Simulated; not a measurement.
in.yaml

```yaml
crystal:
  periodic: [false, false, false]
  atoms:
    - {symbol: B, position_ang: [-0.015433, -0.009008, 1.543140]}
    - {symbol: B, position_ang: [-0.016266, -0.025151, 0.010487]}
    - {symbol: B, position_ang: [0.031698, 0.034159, -1.553627]}
basis:
  gaussian: {orbitals: cc-pVDZ}
magnetization: {spin_polarized: false, initial_magnetization: 3}
hamiltonian: {xc: pbe}
correlation: {method: sc_nevpt2, electrons: outside_noble_gas, active_space: {window: {electrons: 5, orbitals: 5}}}
```

```sh
$ dft run in.yaml --threads 1 --pin off --events-out ev --progress --plain --max-ram 2393MiB
```

(1) What does the program do with this input?

## Answers

(1) Refused. The input was made wrong on purpose (active space on a functional), so the run isn't a sound calculation of what was asked.
```
Error: invalid value for `correlation.active_space`: it starts from restricted Hartree–Fock orbitals; set hamiltonian.xc: hf without magnetization.spin_polarized
```

The calculation behind this (3 atoms in its input) lasted 0.03 s of wall time on one thread of Arm Neoverse V1. The host was shared, so the time is rough. The program was a development build.
